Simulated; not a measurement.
System: zinc-blende AlP. Method: r²SCAN-D4 (plane waves, PAW).

Run with plane-wave cutoff 560 eV, 10×10×10 k mesh, Fermi–Dirac smearing 0.01 eV, scalar-relativistic PAW data made under PBE.

Properties against volume:

```csv
V (Å³/atom),P (GPa),direct gap at Γ (eV),smallest gap on the k mesh (eV)
19.146,6.48,4.567,1.789
19.553,4.10,4.370,1.833
19.961,1.95,4.178,1.873
20.368,0.00,3.992,1.911
20.775,-1.76,3.810,1.946
21.183,-3.34,3.634,1.979
21.590,-4.78,3.462,2.010
```

The fundamental gap (1.91 eV at the equilibrium volume, with added k points) lies elsewhere than Γ–Γ.
